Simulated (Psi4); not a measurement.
# UB3LYP/def2-SVP (sweep point 4) run of [NH3]+ (SMILES [NH3+])

Aim: the vertical electron affinity of [NH3]+ at UB3LYP/def2-SVP (sweep point 4), from 2 runs. 

Program for the calculation: Psi4 1.11.

## 1. The system as given

[NH3]+: 4 atoms, total charge +1, spin state doublet. As SMILES, `[NH3+]`. Geometry: relaxed at GFN2-xTB.

Bond lengths: N1–H2 1.028 Å, N1–H3 1.028 Å, N1–H4 1.028 Å. Angles: H2–N1–H3 120.0°, H2–N1–H4 120.0°, H3–N1–H4 120.0°.

## 2. The energy at UB3LYP/def2-SVP (sweep point 4)

File input.dat:

```
memory 1600 mb

molecule mol {
  1 2
  N      0.000140    -0.000820    -0.000330
  H      0.510700    -0.238750     0.859300
  H     -0.995460    -0.239520    -0.089810
  H      0.484620     0.479080    -0.769160
  units angstrom
  symmetry c1
}

set {
  basis def2-SVP
  reference uks
  puream true
  scf_type pk
  dft_radial_points 99
  dft_spherical_points 590
  maxiter 150
}

result, w = energy("b3lyp", return_wfn=True)
print_variables()
```

Launch:

```
$ psi4 input.dat output.dat -n 1
```

output.dat, shortened:

```text
[...]
  Running in c1 symmetry.
[...]
  Nuclear repulsion =   11.704920460444230
[...]
  Multiplicity = 2
[...]
  Nalpha       = 5
  Nbeta        = 4
[...]
    Number of basis functions: 29
[...]
   @UKS iter   1:   -56.11863820001887    1.34042e-02   8.52624e-03 DIIS/ADIIS
[...]
   @UKS iter   6:   -56.14490529542847   -1.22282e-07   6.36785e-07 DIIS
[...]
   @S^2 Observed:                7.535353935E-01
[...]
    Orbital Energies [Eh]
    ---------------------
    Alpha Occupied:
       1A    -14.776377     2A     -1.253641     3A     -0.875733
       4A     -0.875666     5A     -0.716420
    Alpha Virtual:
       6A     -0.235446     7A     -0.149444     8A     -0.149426
       9A      0.208794    10A      0.208950    11A      0.209273
      12A      0.321353    13A      0.470109    14A      0.470121
      15A      0.501577    16A      0.895956    17A      0.896048
      18A      1.163872    19A      1.419041    20A      1.419200
      21A      1.456673    22A      1.655702    23A      1.950013
      24A      1.950239    25A      2.168095    26A      2.168274
[...]
  @UKS Final Energy:   -56.14490529542847
   => Energetics <=
    Nuclear Repulsion Energy =             11.7049204604442298
    One-Electron Energy =                 -95.0661035682649782
    Two-Electron Energy =                  33.4288957014108163
    DFT Exchange-Correlation Energy =      -6.2126178890185297
    Empirical Dispersion Energy =           0.0000000000000000
    VV10 Nonlocal Energy =                  0.0000000000000000
    Total Energy =                        -56.1449052954284653
[...]
 Multipole Moments:
 ------------------------------------------------------------------------------------
     Multipole            Electronic (a.u.)      Nuclear  (a.u.)        Total (a.u.)
 ------------------------------------------------------------------------------------
 L = 1.  Multiply by 2.5417464519 to convert [e a0] to [Debye]
 Dipole X            :          0.0001303           -0.0004319           -0.0003015
 Dipole Y            :         -0.0009382            0.0025217            0.0015835
 Dipole Z            :         -0.0003476            0.0010179            0.0006704
 Magnitude           :                                                    0.0017458
[...]
```

Run time: 6.6 s. Hardware: 1 thread of AMD EPYC 7R43 (Zen 3), shared host; peak memory 0.4 GiB.

## 3. Singlet neutral NH3

File h3n.in:

```
memory 1.6 GB

molecule geom {
  0 1
  N      0.000140    -0.000820    -0.000330
  H      0.510700    -0.238750     0.859300
  H     -0.995460    -0.239520    -0.089810
  H      0.484620     0.479080    -0.769160
  symmetry c1
}

set {
  puream true
  scf_type pk
  dft_radial_points 99
  dft_spherical_points 590
}

energy_value, wavefunction = energy('b3lyp/def2-SVP', return_wfn=True)
print_variables()
```

Launch:

```
$ psi4 -n 1 h3n.in h3n.out
```

h3n.out, shortened:

```text
[...]
  Running in c1 symmetry.
[...]
  Nuclear repulsion =   11.704920460444230
[...]
  Multiplicity = 1
[...]
  Nalpha       = 5
  Nbeta        = 5
[...]
    Number of basis functions: 29
[...]
   @RKS iter   1:   -56.28358269748109   -1.51540e-01   2.44335e-02 ADIIS/DIIS
[...]
   @RKS iter   6:   -56.49870769249370   -5.28874e-09   2.79648e-07 DIIS
[...]
    Orbital Energies [Eh]
    ---------------------
    Doubly Occupied:
       1A    -14.284914     2A     -0.796897     3A     -0.456176
       4A     -0.456106     5A     -0.214955
[...]
  @RKS Final Energy:   -56.49870769249370
   => Energetics <=
    Nuclear Repulsion Energy =             11.7049204604442298
    One-Electron Energy =                 -99.3300610126662775
    Two-Electron Energy =                  37.6108052959290120
    DFT Exchange-Correlation Energy =      -6.4843724362006592
    Empirical Dispersion Energy =           0.0000000000000000
    VV10 Nonlocal Energy =                  0.0000000000000000
    Total Energy =                        -56.4987076924936957
[...]
 Multipole Moments:
 ------------------------------------------------------------------------------------
     Multipole            Electronic (a.u.)      Nuclear  (a.u.)        Total (a.u.)
 ------------------------------------------------------------------------------------
 L = 1.  Multiply by 2.5417464519 to convert [e a0] to [Debye]
 Dipole X            :         -0.0000823           -0.0004319           -0.0005142
 Dipole Y            :         -0.0003799            0.0025217            0.0021418
 Dipole Z            :         -0.0000971            0.0010179            0.0009208
 Magnitude           :                                                    0.0023874
[...]
```

It took 4.8 s on 1 thread of AMD EPYC 7R43 (Zen 3), shared host; peak memory 0.4 GiB.

## 4. Outcome

Level: UB3LYP/def2-SVP (sweep point 4).

| quantity | value |
| --- | --- |
| doublet [NH3]+: total energy | -56.14491 Eh |
| doublet [NH3]+: HOMO energy (highest over α and β) | -19.49 eV |
| doublet [NH3]+: LUMO energy (lowest over α and β) | -13.33 eV |
| doublet [NH3]+: ⟨S²⟩ | 0.754 |
| singlet neutral NH3: total energy | -56.49871 Eh |
| singlet neutral NH3: dipole moment | 0.01 D |
| singlet neutral NH3: HOMO energy | -5.85 eV |
| singlet neutral NH3: LUMO energy | 1.54 eV |
| singlet neutral NH3: HOMO–LUMO gap | 7.39 eV |
| vertical electron affinity (to the singlet neutral) | 9.627 eV |

In words: At fixed nuclei the extra electron is bound by 9.63 eV (929 kJ/mol).
